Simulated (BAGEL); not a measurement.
**[H2PO3]− (SMILES O=[PH]([O-])O) at B3LYP/6-311+G(d,p) (density fitting with qzvpp-jkfit)**

What is the energy change on altering one bond length of [H2PO3]− at B3LYP/6-311+G** (density fitting with qzvpp-jkfit)? 

The calculation is run with BAGEL 1.2.2.

6 further runs of the same task are left out: 6 that didn't finish.

## Step 1: The system as given

[H2PO3]− has 6 atoms, charge -1, and is taken as a singlet. SMILES: `O=[PH]([O-])O`. The coordinates come from a GFN2-xTB relaxation. This is one conformer, not always the lowest.

Bond lengths: O1–P2 1.478 Å, P2–O3 1.490 Å, P2–O4 1.669 Å, P2–H5 1.411 Å, O4–H6 0.954 Å. Angles: O1–P2–O3 121.5°, O1–P2–O4 109.9°, O3–P2–O4 106.6°, O1–P2–H5 109.7°, O3–P2–H5 109.4°, O4–P2–H5 96.9°, P2–O4–H6 99.6°.

## Step 2: A single-point energy at B3LYP/6-311+G(d,p) (density fitting with qzvpp-jkfit)

input.json reads:

```json
{ "bagel": [

{
  "title": "molecule",
  "basis": "6-311+gss.json",
  "df_basis": "qzvpp-jkfit",
  "angstrom": "true",
  "geometry": [
    { "atom": "O", "xyz": [       0.714860,      -1.359840,       0.938330 ] },
    { "atom": "P", "xyz": [       0.227570,      -0.367700,      -0.042200 ] },
    { "atom": "O", "xyz": [      -0.699720,      -0.752210,      -1.142740 ] },
    { "atom": "O", "xyz": [      -0.483020,       0.915680,       0.752800 ] },
    { "atom": "H", "xyz": [       1.319120,       0.348530,      -0.576460 ] },
    { "atom": "H", "xyz": [      -1.078800,       1.215540,       0.070270 ] }
  ]
},

{ "title": "ks", "xc_func": "b3lyp", "charge": -1 },

{ "title": "print", "file": "orbitals.molden", "orbitals": "true" }

]}
```

The basis set 6-311+G** is read from a file made from the Basis Set Exchange's data (not shown).

Command:

```bash
$ BAGEL_NUM_THREADS=1 BAGEL input.json > input.out
```

What it wrote:

```text
* using 1 threads per process

  ===============================================================
  ===============================================================

  *** Geometry ***

  { "atom" : "O", "xyz" : [      1.350890,     -2.569725,      1.773187 ] },
  { "atom" : "P", "xyz" : [      0.430045,     -0.694852,     -0.079746 ] },
  { "atom" : "O", "xyz" : [     -1.322279,     -1.421471,     -2.159466 ] },
  { "atom" : "O", "xyz" : [     -0.912776,      1.730384,      1.422586 ] },
  { "atom" : "H", "xyz" : [      2.492776,      0.658626,     -1.089352 ] },
  { "atom" : "H", "xyz" : [     -2.038637,      2.297038,      0.132791 ] },

  Number of auxiliary basis functions:      395

  Since a DF basis is specified, we compute 2- and 3-index integrals:
    o Being stored without compression. Storage requirement is 0.037 GB

  Number of basis functions:      108
  Number of electrons      :       41

    * METHOD: MOLECULE                             0.14

  *** Kohn-Sham DFT ***

    * Removing 10476 points whose weight is below 1.00e-10
    * Grid points: 78960

  === Nuclear Repulsion ===
   185.8932286898

       - DIIS with orbital gradients will be used.

  === KS iteration (b3lyp / 6-311+gss.json) ===
      0       -478.11017390          0.32361884           0.28
      1       -402.31996330          0.22853201           0.27
      2       -479.27749355          0.27635407           0.27
      3       -545.18424010          0.19274634           0.27
      4       -551.66568026          0.16312210           0.27
      5       -565.44555739          0.07643301           0.27
      6       -566.20443430          0.07617955           0.27
      7       -564.99569571          0.08161371           0.27
      8       -568.09998623          0.03043523           0.27
      9       -568.37781821          0.01559568           0.27
     10       -568.43495942          0.00892283           0.27
     11       -568.46062741          0.00167120           0.27
     12       -568.46153370          0.00082402           0.27
     13       -568.46175940          0.00023404           0.27
     14       -568.46177283          0.00012744           0.27
     15       -568.46177915          0.00000698           0.27
     16       -568.46177916          0.00000247           0.27
     17       -568.46177916          0.00000216           0.27
     18       -568.46177916          0.00000041           0.27
     19       -568.46177916          0.00000022           0.27
     20       -568.46177916          0.00000006           0.27
     21       -568.46177916          0.00000001           0.27
    * SCF iteration converged.

    * Permanent dipole moment:
           (    0.057060,    -1.240139,     0.281038) a.u.

    * METHOD: KS                                   6.27

    * METHOD: PRINT                                0.02

  ===============================================================
```

Wall time 6.6 s (1 thread of Arm Neoverse V2, shared host); peak memory 0.4 GiB.

## Step 3: The distorted shape, same level

input.json reads:

```json
{ "bagel" : [

{
  "title" : "molecule",
  "basis" : "6-311+gss.json",
  "df_basis" : "qzvpp-jkfit",
  "angstrom" : true,
  "geometry" : [
    { "atom" : "O", "xyz" : [       1.178507,      -1.167584,       1.488602 ] },
    { "atom" : "P", "xyz" : [       0.691217,      -0.175444,       0.508072 ] },
    { "atom" : "O", "xyz" : [      -0.699720,      -0.752210,      -1.142740 ] },
    { "atom" : "O", "xyz" : [      -0.019373,       1.107936,       1.303072 ] },
    { "atom" : "H", "xyz" : [       1.782767,       0.540786,      -0.026188 ] },
    { "atom" : "H", "xyz" : [      -0.615153,       1.407796,       0.620542 ] }
  ]
},

{ "title" : "ks", "xc_func" : "b3lyp", "charge" : -1 },

{ "title" : "print", "file" : "orbitals.molden", "orbitals" : true }

]}
```

The basis set 6-311+G** is read from a file made from the Basis Set Exchange's data (not shown).

Command:

```bash
$ BAGEL_NUM_THREADS=1 BAGEL input.json > input.out
```

What it wrote:

```text
* using 1 threads per process

  ===============================================================
  ===============================================================

  *** Geometry ***

  { "atom" : "O", "xyz" : [      2.227055,     -2.206414,      2.813050 ] },
  { "atom" : "P", "xyz" : [      1.306211,     -0.331541,      0.960117 ] },
  { "atom" : "O", "xyz" : [     -1.322279,     -1.421471,     -2.159466 ] },
  { "atom" : "O", "xyz" : [     -0.036610,      2.093696,      2.462449 ] },
  { "atom" : "H", "xyz" : [      3.368941,      1.021937,     -0.049488 ] },
  { "atom" : "H", "xyz" : [     -1.162471,      2.660349,      1.172654 ] },

  Number of auxiliary basis functions:      395

  Since a DF basis is specified, we compute 2- and 3-index integrals:
    o Being stored without compression. Storage requirement is 0.037 GB

  Number of basis functions:      108
  Number of electrons      :       41

    * METHOD: MOLECULE                             0.14

  *** Kohn-Sham DFT ***

    * Removing 9559 points whose weight is below 1.00e-10
    * Grid points: 79877

  === Nuclear Repulsion ===
   165.7147167760

       - DIIS with orbital gradients will be used.

  === KS iteration (b3lyp / 6-311+gss.json) ===
      0       -452.37960206          0.32361529           0.28
      1       -260.44377440          0.23079540           0.27
      2       -429.05742476          0.26489354           0.27
      3       -536.52128653          0.14202393           0.27
      4       -558.76420443          0.08938239           0.27
      5       -563.03531145          0.09535384           0.27
      6       -566.47313994          0.06738864           0.27
      7       -567.69653202          0.03733097           0.27
      8       -567.47170323          0.04303308           0.27
      9       -568.09508095          0.02240235           0.27
     10       -567.54501180          0.04421039           0.27
     11       -568.31797813          0.00471453           0.27
     12       -568.32522618          0.00161898           0.27
     13       -568.32628121          0.00045496           0.27
     14       -568.32634654          0.00019312           0.27
     15       -568.32635981          0.00005323           0.27
     16       -568.32636111          0.00000890           0.27
     17       -568.32636115          0.00000256           0.27
     18       -568.32636116          0.00000085           0.27
     19       -568.32636116          0.00000061           0.27
     20       -568.32636116          0.00000029           0.27
     21       -568.32636116          0.00000013           0.27
     22       -568.32636116          0.00000007           0.27
     23       -568.32636116          0.00000002           0.27
     24       -568.32636116          0.00000001           0.27
     25       -568.32636116          0.00000000           0.27
    * SCF iteration converged.

    * Permanent dipole moment:
           (   -0.782472,    -1.594611,    -0.756573) a.u.

    * METHOD: KS                                   7.43

    * METHOD: PRINT                                0.02

  ===============================================================
```

Wall time 7.8 s (1 thread of Arm Neoverse V2, shared host); peak memory 0.41 GiB.

## Step 4: What came out

At B3LYP/6-311+G** (density fitting with qzvpp-jkfit):

| quantity | value |
| --- | --- |
| first shape: total energy | -568.46178 Eh |
| first shape: HOMO energy | -2.23 eV |
| first shape: LUMO energy | 3.89 eV |
| first shape: HOMO–LUMO gap (to an unbound level, set by the basis) | 6.12 eV |
| distorted shape: total energy | -568.32636 Eh |
| distorted shape: HOMO energy | -1.10 eV |
| distorted shape: LUMO energy | 3.10 eV |
| distorted shape: HOMO–LUMO gap (to an unbound level, set by the basis) | 4.20 eV |
| energy change with the P2–O3 bond stretched from 1.490 to 2.234 Å | 3.685 eV |

**Reading.** With the P2–O3 bond stretched from 1.490 to 2.234 Å the energy rises by 3.68 eV (356 kJ/mol). The first shape isn't relaxed at this level, so the change isn't measured from a minimum.
